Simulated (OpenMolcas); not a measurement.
**HCl (hydrogen chloride): levels of theory compared**

Wanted: a comparison of 6 runs (HF/3-21G, B2PLYP/3-21G, M06-2X/3-21G, SVWN5/3-21G, UPBE/3-21G, r2SCAN/3-21G) of HCl (hydrogen chloride). 

Program for the calculation: OpenMolcas 26.06.

### 1 Starting point

The species is HCl (2 atoms), meant as a singlet with charge 0. SMILES: `Cl`. The Cl1–H2 distance was set to 2.558 Å, away from the relaxed value.

### 2 A single-point energy at HF/3-21G (run 1)

Contents of calc.inp:

```
&GATEWAY
 BasLib=$CurrDir
 Coord
 2
 angstrom
 Cl       1.638015      -0.535505       0.842408
 H       -0.546000       0.178500      -0.280800
 Basis=3-21G
 Group=NoSym

&SEWARD

&SCF
 Thresholds=1e-10 1e-07 1e-07 1e-05
 PrOrbitals=1 1
```

The basis set 3-21G is read from a file made from the Basis Set Exchange's data (not shown).

The run is started by

```
$ export MOLCAS_MEM=1860
$ pymolcas calc.inp > calc.log
```

Standard output:

```text
--- Start Module: gateway ---
[...]
--- Stop Module: gateway /rc=_RC_ALL_IS_WELL_ ---
--- Start Module: seward ---
[...]
      Basis functions           15
--- Stop Module: seward /rc=_RC_ALL_IS_WELL_ ---
--- Start Module: scf ---
[...]
       Convergence after   9 Iterations
[...]
::    Total SCF energy                               -457.6901494342
[...]
      Total spin, S                                     0.0000000000
[...]
      Total electronic charge=   18.000000
      Total            charge=   -0.000000
[...]
      Dipole Moment (debye):
      Origin of the operator (angstrom)=    1.5768   -0.5155    0.8109
                   X= -2.7652E+00               Y=  9.0400E-01               Z= -1.4221E+00           Total=  3.2382E+00
      Quadrupole Moment (debye*angstrom):
[...]
--- Stop Module: scf /rc=_RC_ALL_IS_WELL_ ---
[...]
```

It took 1.6 s on 1 thread of Arm Neoverse V1, shared host; peak memory 0.37 GiB.

### 3 The energy at B2PLYP/3-21G (run 2)

Contents of calc.input:

```
>>> EXPORT MOLCAS_PRINT=2
&gateway
baslib=$CurrDir
coord
2
angstrom
Cl       1.638015      -0.535505       0.842408
H       -0.546000       0.178500      -0.280800
basis=3-21G
group=NoSym
&seward
gridinput
Grid=UltraFine
End of Grid
&scf
ksdft=B2PLYP_SCF
thresholds=1e-10 1e-07 1e-07 1e-05
prorbitals=1 1
&mbpt2
frozen=5
```

The basis set 3-21G is read from a file made from the Basis Set Exchange's data (not shown).

The run is started by

```
$ export MOLCAS_MEM=1860
$ pymolcas calc.input > calc.log
```

Standard output:

```text
--- Start Module: gateway ---
[...]
--- Stop Module: gateway /rc=_RC_ALL_IS_WELL_ ---
[...]
      Basis functions           15
[...]
--- Start Module: scf ---
[...]
       Convergence after   9 Iterations
[...]
::    Total KS-DFT energy                            -458.2208521014
[...]
      Total spin, S                                     0.0000000000
[...]
      Total electronic charge=   18.000000
      Total            charge=   -0.000000
[...]
      Dipole Moment (debye):
      Origin of the operator (angstrom)=    1.5768   -0.5155    0.8109
                   X= -2.3199E+00               Y=  7.5844E-01               Z= -1.1931E+00           Total=  2.7168E+00
      Quadrupole Moment (debye*angstrom):
[...]
--- Stop Module: scf /rc=_RC_ALL_IS_WELL_ ---
[...]
--- Start Module: mbpt2 ---
[...]
 ###    WARNING: MP2 implementation intended for RHF references only         ###
 ###############################################################################
MBPT2 WARNING: Reference function according to RunFile:KS-DFT
I'll assume you know what you're doing and continue
WARNING!
Default frozen orbitals as non valence orbitals is overwritten by user input.
Default values:   5
[...]
       Reference weight ( Cref**2 )         =        0.82020
::    Total MBPT2 energy                             -458.3550225226
[...]
      Total MBPT2 calculations                           0.03      0.04
--- Stop Module: mbpt2 /rc=_RC_ALL_IS_WELL_ ---
[...]
```

Run time: 2.5 s. Hardware: 1 thread of Arm Neoverse V1, shared host; peak memory 0.37 GiB.

Run 3 isn't shown in full; the table further down has it.

### 4 The energy at SVWN5/3-21G (run 4)

Contents of calc.inp:

```
&gateway
 baslib = $CurrDir
 coord
 2
 angstrom
 Cl       1.638015      -0.535505       0.842408
 H       -0.546000       0.178500      -0.280800
 basis = 3-21G
 group = NoSym

&seward
 gridinput
 Grid=UltraFine
 End of Grid

&scf
 ksdft = SVWN5
 thresholds = 1e-10 1e-07 1e-07 1e-05
 prorbitals = 1 1
```

The basis set 3-21G is read from a file made from the Basis Set Exchange's data (not shown).

The run is started by

```
$ export MOLCAS_MEM=1860
$ pymolcas calc.inp > calc.log
```

Standard output:

```text
--- Start Module: gateway ---
[...]
--- Stop Module: gateway /rc=_RC_ALL_IS_WELL_ ---
--- Start Module: seward ---
[...]
      Basis functions           15
--- Stop Module: seward /rc=_RC_ALL_IS_WELL_ ---
--- Start Module: scf ---
[...]
       Convergence after  16 Iterations
[...]
::    Total KS-DFT energy                            -456.9345803223
[...]
      Total spin, S                                     0.0000000000
[...]
      Total electronic charge=   18.000000
      Total            charge=   -0.000000
[...]
      Dipole Moment (debye):
      Origin of the operator (angstrom)=    1.5768   -0.5155    0.8109
                   X= -2.2336E+00               Y=  7.3022E-01               Z= -1.1487E+00           Total=  2.6157E+00
      Quadrupole Moment (debye*angstrom):
[...]
--- Stop Module: scf /rc=_RC_ALL_IS_WELL_ ---
[...]
```

Wall time 2.9 s (1 thread of Arm Neoverse V1, shared host); peak memory 0.37 GiB.

Run 5 isn't shown in full; the table further down has it.

### 5 The energy at r2SCAN/3-21G (run 6)

Contents of calc.inp:

```
* ClH Kohn-Sham DFT

&GATEWAY
 BasLib = $CurrDir
 Coord
 2
 angstrom
 Cl       1.638015      -0.535505       0.842408
 H       -0.546000       0.178500      -0.280800
 Basis = 3-21G
 Group = NoSym

&SEWARD
 GridInput
 Grid=UltraFine
 End of Grid

&SCF
 KSDFT = 2
 1.0 MGGA_X_R2SCAN
 1.0 MGGA_C_R2SCAN
 Thresholds = 1e-10 1e-07 1e-07 1e-05
 PrOrbitals = 1 1
```

The basis set 3-21G is read from a file made from the Basis Set Exchange's data (not shown).

The run is started by

```
$ export MOLCAS_MEM=1860
$ pymolcas calc.inp > calc.log
```

Standard output:

```text
--- Start Module: gateway ---
[...]
--- Stop Module: gateway /rc=_RC_ALL_IS_WELL_ ---
--- Start Module: seward ---
[...]
      Basis functions           15
--- Stop Module: seward /rc=_RC_ALL_IS_WELL_ ---
--- Start Module: scf ---
[...]
       Convergence after  17 Iterations
[...]
::    Total KS-DFT energy                            -458.3713350795
[...]
      Total spin, S                                     0.0000000000
[...]
      Total electronic charge=   18.000000
      Total            charge=   -0.000000
[...]
      Dipole Moment (debye):
      Origin of the operator (angstrom)=    1.5768   -0.5155    0.8109
                   X= -2.1806E+00               Y=  7.1289E-01               Z= -1.1215E+00           Total=  2.5536E+00
      Quadrupole Moment (debye*angstrom):
[...]
--- Stop Module: scf /rc=_RC_ALL_IS_WELL_ ---
[...]
```

Run time: 4.2 s. Hardware: 1 thread of Arm Neoverse V1, shared host; peak memory 0.37 GiB.

### 6 All runs side by side

| run | level | frozen core orbitals | integration grid | energy (Eh) | dipole moment (D) | HOMO energy (eV) | LUMO energy (eV) | wall time |
| --- | --- | --- | --- | --- | --- | --- | --- | --- |
| 1 | HF/3-21G | – | – | -457.690149 | 3.24 | -11.42 | -2.99 | 1.6 s |
| 2 | B2PLYP/3-21G | 5 | UltraFine | -458.257078 | 2.72 | -10.06 | -4.90 | 2.5 s |
| 3 | M06-2X/3-21G | – | UltraFine | -458.393930 | 2.87 | -10.04 | -5.15 | 2.8 s |
| 4 | SVWN5/3-21G | – | UltraFine | -456.934580 | 2.62 | -7.21 | -6.73 | 2.9 s |
| 5 | UPBE/3-21G | – | UltraFine | -458.249289 | 2.03 | -7.15 | -6.74 | 6.3 s |
| 6 | r2SCAN/3-21G | – | UltraFine | -458.371335 | 2.55 | -7.66 | -6.91 | 4.2 s |

### 7 Outcome

| quantity | value |
| --- | --- |
| run 6: total energy | -458.37134 Eh |
| run 6: dipole moment | 2.55 D |
| run 6: HOMO energy | -7.66 eV |
| run 6: LUMO energy | -6.91 eV |
| run 6: HOMO–LUMO gap | 0.75 eV |

The dipole moment (its size) runs from 2.03 D (UPBE/3-21G) to 3.24 D (HF/3-21G). The HOMO–LUMO gap runs from 0.41 eV (UPBE/3-21G) to 8.43 eV (HF/3-21G). For B2PLYP the log adds the whole second-order term; the table takes 0.27 of it, as the functional is defined. Totals of different functionals can't be ranked against each other. In runs 1, 2, 3, 4, 6 a closed-shell determinant meets a far-stretched bond, which it describes badly. Spin contamination of the reference: run 5 ⟨S²⟩ = 0.61. Where it is this large, the reference is a mixture of spin states, and values that rest on it are in doubt. All runs together took 20 s, the longest 6.3 s.
